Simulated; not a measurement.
Molecule: acetic acid, C₂H₄O₂, charge 0, multiplicity 1. 
Geometry from a B3LYP-D3(BJ)/def2-TZVP optimisation:
SMILES: CC(=O)O
```xyz
8

C     -0.0002     0.1555     0.0020
O      0.1796     1.3444     0.0215
O     -1.2408    -0.3915    -0.0081
H     -1.8728     0.3444     0.0037
C      1.0672    -0.8999    -0.0128
H      2.0452    -0.4283    -0.0186
H      0.9651    -1.5397     0.8649
H      0.9497    -1.5333    -0.8929
```

Property: atomisation energy (electronic, to ground-state atoms), in eV. Valence correlation only, unless marked. UHF or UKS for open shells. Spin-orbit coupling is left out. No relativistic terms. The coupled-cluster limit lacks core correlation, which all-electron functionals hold. CBS marks a two-point X^-3 extrapolation of the correlation energy; Hartree-Fock from the larger set. [CCSD(T)-MP2]/basis is that difference in the basis named.

```csv
level,program,atomisation energy (eV)
revPBE-D4/def2-TZVPD,unnamed code + dftd4,34.89
revPBE/def2-TZVPD,unnamed code,34.50
B97M-V/def2-TZVPD,unnamed code,34.74
B3LYP-D4/def2-TZVPD,unnamed code + dftd4,34.71
```

Q: What does RI-MP2/CBS(aug-cc-pVTZ,aug-cc-pVQZ)+[CCSD(T)-MP2]/aug-cc-pVTZ give?

A: 34.80 eV, so B3LYP-D4/def2-TZVPD differs from it by -0.09 eV.
